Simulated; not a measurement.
**SiN⁺, triplet: the ladder up to UCCSDT(Q)**

Geometry: that of the SiN, doublet, kept fixed.

```yaml
atoms:
  - { symbol: Si, position_ang: [0.0000, 0.0000, 0.0000] }
  - { symbol: N, position_ang: [0.0000, 0.0000, 1.5638] }
```

Basis cc-pVTZ. Only valence electrons are correlated (noble-gas cores frozen), which leaves 8 electrons in 58 orbitals. Prefix R: restricted or restricted open-shell reference; prefix U: unrestricted. Active spaces: valence = (8e, 8o) chosen from the atoms' valence shells.

Full CI isn't at hand for all of this; UCCSDT(Q) serves as the reference, and is uncertain by about the last step of the cluster series. The frozen core follows each run's orbitals, which can shift R against U totals by a few meV.

HF rows are the lowest solutions found. Coupled cluster chose its determinant by trial CCSD, here up to 0.18 eV above the lowest Hartree–Fock solution of its kind, and MP2 stands on that determinant too.

The UHF ⟨S²⟩ is 2.108 and the ⟨S²⟩ of the determinant under UCCSD is 2.073. The T1 diagnostic (RCCSD) is 0.0673. The largest doubles amplitude (RCCSD) is 0.085 and the T1 diagnostic (UCCSD) is 0.0577.

```tsv
level	E − E(determinant under the R cluster runs) (eV)
RMP2	-5.5117
UMP2	-5.5172
RCCSD	-6.4406
UCCSD	-6.4489
RCCSD(T)	-6.7466
UCCSD(T)	-6.7436
```

(1) Estimate how far UCCSDT(Q) in cc-pVTZ lies from RCCSD(T). The table doesn't fix it; the size of (T) and the diagnostics are the guide.

(1) UCCSDT(Q) in cc-pVTZ lies 7.9 kJ/mol below RCCSD(T), which is 27 % of the (T) step (-29.5 kJ/mol). T1 is raised, and the rest is a large part of (T). The miss exceeds 1 kcal/mol.

The other levels:

```
                   level  E − E(UCCSDT(Q)) (kJ/mol)  share of correlation (%)  wall time
                    RHF†                      641.4                         –          –
                 BCCD(T)                        7.4                     98.88       10 s
                  RCCSDT                        2.9                     99.56          –
                  UCCSDT                        2.7                     99.58          –
               RCCSDT(Q)                        0.4                     99.95       77 s
  CASSCF (valence space)                      435.3                     33.92          –
  NEVPT2 (valence space)                       84.7                     87.14        6 s
  MRCISD (valence space)                       29.8                     95.47          –
MRCISD+Q (valence space)                        6.0                     99.10      7.5 s
```

A dagger marks rows that describe another state than the reference (another or a broken symmetry, a higher spin or other natural occupations), so the difference isn't the method's error.

The correlation energy at UCCSDT(Q), counted from the determinant under the R cluster runs, is -6.829 eV. That run took 81 s on 1 thread of Arm Neoverse V1, shared host.

Run but not shown, since their state, orbitals or frozen core can't be matched to the reference's or they repeat it: UHF, CISD.

Times hold each run's SCF and search for its determinant on a shared host, so for small cases they say little of a method's own cost; they ran on 1 thread of Arm Neoverse V1.

Natural occupations of CASSCF (valence space) about the gap: 1.985 1.937 1.932 1.021 0.981 0.071 0.051 0.021; effectively unpaired electrons, Σ n²(2−n)², 2.06.
